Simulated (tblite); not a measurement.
C5H7S (doublet state).
Z-matrix (Å and degrees, GFN2-xTB geometry), rows numbered from 1:
```
C 
C   1  1.3405
C   2  1.4293  1  128.57
C   3  1.3703  2  129.36  1    20.24
C   4  1.4934  3  125.19  2     2.48
S   4  1.7050  3  118.08  2  -178.99
H   1  1.0738  2  123.36  3     2.60
H   1  1.0768  2  120.44  3   179.58
H   2  1.0843  1  117.60  3  -177.61
H   3  1.0829  2  114.93  1  -162.10
H   5  1.0904  4  110.10  3   -81.58
H   5  1.0887  4  110.73  3    38.80
H   5  1.0877  4  109.93  3   159.75
```

Level: GFN2-xTB in tblite, geometry and Hessian alike; calculated harmonic values, unscaled, isolated species. Against measured fundamentals such values can be off by several per cent, at times by over 20. One conformer, not necessarily the lowest. Open shells enter through the occupations alone, without spin polarisation, and single modes of such species can be off by tens of per cent.

Harmonic wavenumbers (cm⁻¹): 59.0, 161.2, 207.3, 256.8, 300.7, 335.9, 440.2, 555.9, 586.0, 764.5, 834.1, 876.5, 951.4, 984.8, 1002.8, 1007.2, 1100.8, 1133.3, 1301.9, 1340.0, 1389.2, 1403.4, 1458.9, 1472.9, 1478.8, 1607.0, 2993.3, 3017.6, 3037.4, 3041.7, 3061.7, 3115.8, 3161.7.

A = 6870, B = 1648, C = 1352 MHz; mass 99.027 u (most abundant isotopes); point group C1, symmetry number 1; spin multiplicity 2.

Question: What is the zero-point energy?

Answer: ½Σν̃ = 22220 cm⁻¹ = 63.53 kcal/mol.

Question: Entropy at 298.15 K, 1 bar (ideal gas, RRHO, classical rotation)?

Answer: Translation 39.72, rotation 27.44, vibration 16.47, spin (R ln 2) 1.38: S = 85.0 cal/(mol K).

Question: And Cp and H(298.15 K) − H(0)?

Answer: Cp = 26.98 cal/(mol K), of which vibrations give 19.03 (their classical limit is 33 R = 65.6); H(298.15 K) − H(0) = 5.11 kcal/mol without the zero-point energy, 2.74 from vibrations.

Question: What must be added to the electronic energy to get the Gibbs energy at 298.15 K and 1 bar?

Answer: ZPE + [H(298.15 K) − H(0)] − T·S = 63.53 + 5.11 − 25.35 = 43.29 kcal/mol.

Question: How do the functions run with temperature in this model?

Answer: 
```csv
T (K),S (cal/(mol K)),Cp (cal/(mol K)),H − H(0) (kcal/mol),G − H(0) (kcal/mol),ln q(vib)
150,70.2,17.4,1.83,-8.70,1.44
250,80.5,23.8,3.89,-16.25,2.93
400,93.9,33.4,8.19,-29.35,5.26
600,109.4,43.4,15.94,-49.72,8.41
900,129.0,53.1,30.53,-85.58,12.94
```

q(vib) and H(0) count from the zero-point level.

Question: Blend soft modes into free rotors: weight 1/[1 + (100 cm⁻¹/ν̃)⁴] for the oscillator and the rest for a rotor with moment μB/(μ + B), μ = h/(8π²ν), B = 10⁻⁴⁴ kg m². What vibrational entropy results?

Answer: 15.48 cal/(mol K) in place of 16.47, which changes −T·S at 298.15 K by +0.30 kcal/mol.

Question: Which modes carry the vibrational entropy at 298.15 K?

Answer: 59.0 cm⁻¹: 4.49; 161.2 cm⁻¹: 2.54; 207.3 cm⁻¹: 2.07; 256.8 cm⁻¹: 1.68; 300.7 cm⁻¹: 1.41; 335.9 cm⁻¹: 1.23 cal/(mol K); the other 27 give 3.05 together.

Hindered rotation and anharmonicity are outside this model. Other conformers, if any are populated, would add a mixing term that is left out. The structure is chiral; the term R ln 2 for an equal mix with its mirror image is left out.

Time and hardware: the GFN2-xTB harmonic vibrations run behind this (13 atoms in its input) took 0.28 s of wall time on one thread of Arm Neoverse V2. The host was shared, so the time is rough.
